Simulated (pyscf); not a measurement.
`[OH][SnH3]` + `[BH2][OH]` → `[BH2][O][SnH3]` + `[OH2]`, a four-centre exchange (singlet surface; H–O, B–O broken, B–O, H–O formed). Structures and frequencies: ωB97X-D3(BJ)/def2-SVP in PySCF. Energies in kcal/mol from the separated reactants.

Small-basis levels: PySCF, no dispersion term, spherical d functions. 

In single points B3LYP/6-31G*+LANL2DZ puts the saddle at 6.9 kcal/mol and the reaction energy at +0.5 kcal/mol. Should these be trusted to within a few kcal/mol? Compare with ωB97M-D3(BJ)/def2-TZVP.

ωB97M-D3(BJ)/def2-TZVP gives ΔE‡ = 7.8 kcal/mol and ΔE = -1.1 kcal/mol. B3LYP/6-31G*+LANL2DZ lies 0.8 kcal/mol under it in the barrier and 1.6 kcal/mol over it in the reaction energy, so on this step it holds to within 3.0 kcal/mol. ωB97M-D3(BJ)/def2-TZVP has limits of its own. On the reactant side the descent ends in an adduct with a B–O contact, 16.7 kcal/mol under the saddle at ωB97X-D3(BJ)/def2-TZVP. On the product side the descent ends in a complex (not fully relaxed), 14.4 kcal/mol under the saddle at ωB97X-D3(BJ)/def2-TZVP. What is counted as formed (B–O) is already present as a longer contact in the reactant adduct; forming that adduct is a step of its own. This is the saddle that the search found; another between the same sides may lie lower. Sn carries the def2 core potential in the def2 basis sets and that of LANL2DZ in the B3LYP single points, without spin-orbit coupling.
